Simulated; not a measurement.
A nudged elastic band was laid between two geometries of AlH₅OSi (8 atoms, charge 0, multiplicity 1).

Level of theory: RKS PBE0-D4/def2-SVP.

- movable images: 5
- climbing image: yes
- spring: 5.0 eV/Å²
- optimiser: quadratic models (default)
- start path: through a guess of the saddle point
- force threshold: 0.03 eV/Å
- iteration limit: 60
- end points: relaxed

Initial state:

```xyz
8
Properties=species:S:1:pos:R:3
Al 0.572 0.076 -0.323
O 0.140 -0.200 1.297
Si -0.355 -0.494 2.840
H -1.539 -1.408 2.845
H 0.742 -1.136 3.627
H -0.737 0.788 3.507
H 2.104 0.292 -0.657
H -0.582 0.100 -1.407
```

Final state:

```xyz
8
Properties=species:S:1:pos:R:3
Al 0.379 -0.550 -0.795
O 0.646 0.488 0.852
Si -0.213 -0.417 2.116
H -1.705 -0.362 2.114
H 0.415 -1.675 2.616
H 0.156 0.593 3.195
H 1.099 1.311 1.081
H -0.432 -1.369 0.550
```

Problem. What changes between the two ends?

Solution. Bonds broken: Al1–H7. Bonds formed: O2–H7.

Problem. What energy profile does the band end with?

Solution. The run converged. The highest image is number 3 of 0 to 6, 73.0 kcal/mol above the first end and 26.4 kcal/mol above the last; the last end lies 46.6 kcal/mol above the first. Neighbouring images differ by up to 2.5 eV, so the band resolves the path poorly. A vibrational analysis at the climbing image gives one clearly imaginary mode, 1493i cm⁻¹: a first-order saddle point. The orbitals stay closed-shell, which can raise the energy where a bond breaks towards radicals; this wasn't checked here.

```tsv
image	path coordinate (Å)	energy (kcal/mol)	Al1–H7 (Å)	O2–H7 (Å)
0	0.00	0.0	1.58	2.81
1	0.95	0.0	1.58	2.81
2	1.89	14.8	1.56	2.28
3	2.84	73.0	1.72	1.29
4	4.03	52.5	2.53	0.97
5	5.21	50.9	2.66	0.97
6	6.40	46.6	2.74	0.97
```

Problem. What is the geometry of the highest image?

Solution. 
```xyz
8
Properties=species:S:1:pos:R:3
Al 0.594 -0.119 -0.741
O 0.387 -0.156 1.129
Si -0.218 -0.302 2.700
H -1.659 -0.685 2.627
H 0.548 -1.349 3.435
H -0.074 1.003 3.406
H 1.521 0.236 0.666
H -0.755 -0.608 -1.491
```

Run time: 4.9 min on 1 thread of Arm Neoverse V1 (shared host), peak memory 0.17 GiB.
